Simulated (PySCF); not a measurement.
## Where the electron goes

Compound: C3H4FNO.
Structure used (GFN2-xTB), in Å, numbered top down from 1:
```
atom  x, y, z in Å
C1     1.4757   -0.0775   -0.4362
O2     0.0870   -0.2280   -0.6825
C3    -0.7092    0.0744    0.3851
F4    -0.5478   -0.8546    1.4058
C5    -2.1120    0.0757   -0.0309
N6    -3.2090    0.0915   -0.3400
H7     1.9695   -0.3267   -1.3716
H8     1.8098   -0.7577    0.3512
H9     1.7096    0.9542   -0.1533
H10   -0.4648    1.0534    0.8499
```

Level of theory: TDDFT CAM-B3LYP/def2-SVPD, vertical, gas phase, core orbitals frozen in the response (PySCF 2.14.0, density-fitted response routines).

Kohn–Sham orbitals with the atoms that hold most of them (Löwdin shares over 4%, at most four atoms; ? is withheld):

```csv
orbital,ε (eV),atoms
HOMO-3,-12.12,"N6 27%, O2 23%, C5 21%, C1 9%"
HOMO-2,-11.99,"N6 47%, C5 39%, F4 5%"
HOMO-1,-11.72,"N6 29%, C5 22%, O2 18%, C3 9%"
HOMO,-10.83,?
LUMO,0.70,?
LUMO+1,0.95,"N6 24%, C5 23%, C3 13%, O2 10%"
LUMO+2,1.36,"C1 19%, N6 17%, C5 16%, H9 11%"
```

Which atoms hold the HOMO, and with what shares?

O2 (bonded to 2 C) 57%; C1 (bonded to O and 3 H) 13%; H9 (bonded to C) 6%; H8 (bonded to C) 6%. By element: oxygen 57%, carbon 13% or more, hydrogen 12% or more.

Give the leading atoms of the LUMO.

C5 (bonded to C and N) 19%; C3 (bonded to C, F, O and H) 18%; N6 (bonded to C) 17%; C1 (bonded to O and 3 H) 11%. By element: carbon 48%, nitrogen 17%.

The HOMO–LUMO gap is 11.52 eV. Where does the response calculation put the lowest singlet, and from which orbitals?

S1 is at 7.62 eV (f = 0.0018), 3.90 eV below the gap, made of HOMO-1→LUMO+1 (24%), HOMO-2→LUMO (19%), HOMO-1→LUMO (13%). Its leading pair isn't HOMO and LUMO; the energies of that pair differ by 12.67 eV. 

Next come S2 at 7.99 eV (f 0.0036), HOMO→LUMO (21%), HOMO-1→LUMO+1 (18%), HOMO-2→LUMO (18%); S3 at 8.04 eV (f 0.0043), HOMO→LUMO+1 (29%), HOMO-2→LUMO+1 (18%), HOMO-1→LUMO+2 (11%); S4 at 8.31 eV (f 0.011), HOMO→LUMO+1 (32%), HOMO→LUMO (27%), HOMO-2→LUMO+2 (10%); S5 at 8.41 eV (f 0.039), HOMO→LUMO (38%), HOMO→LUMO+1 (28%), HOMO-2→LUMO (10%).

Löwdin shares depend on the basis, the more so with diffuse functions.

One conformer stands for the species.

The TDDFT CAM-B3LYP/def2-SVPD run behind this (10 atoms in its input) took 19 s of wall time on one thread (processor not recorded).
